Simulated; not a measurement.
`CCC(=O)OC` + `OC(S)S` → `CSC(O)S` + `CCC(=O)O`  (substitution at a C–O bond)

Isolated molecules relaxed with PBE0-D4/def2-TZVP; ΔE leaves out vibrations. CBS: MP2 limit from def2 TZ/QZ plus the TZ coupled-cluster correction, frozen cores. DFT in def2-TZVPP. One conformer a species, not always the lowest.

```
  level  ΔE (kcal/mol)
ωB97X-V           -8.6
 B2PLYP           -8.4
```

Question: What does CCSD(T)/CBS give? (An estimate is asked.)

Answer: the program gave: -9.3 kcal/mol. The listed levels differ from it by 0.7, 0.9 kcal/mol.

Largest T1 diagnostic among the species: 0.014.

The D4 term adds −0.8 kcal/mol with B3LYP and −0.4 kcal/mol with PBE0; it sums over pairs of atoms, weighted by their polarisabilities, and B3LYP, whose exchange is more repulsive, gets the larger term. In def2-TZVPP, CCSD(T) changes the Hartree–Fock value by −1.7 kcal/mol (the triples alone add −0.2 kcal/mol) and MP2 changes it by −3.5 kcal/mol.

B3LYP here is the variant with VWN-RPA as its local correlation; programs differ in this.

CCSD(T)/CBS has its own doubt, a few kJ/mol and more with outer-core shells, so smaller differences from it don't rank the levels.

Wall-clock times of runs on species here: PBE0-D4/def2-TZVP vibrational analysis (3 runs), 97 s to 2.1 min each. They ran on 2 to 4 threads of Arm Neoverse V1 or Arm Neoverse V2 (where recorded), plus one NVIDIA H100 GPU for one of the runs. Some shared hosts and GPUs; development build.
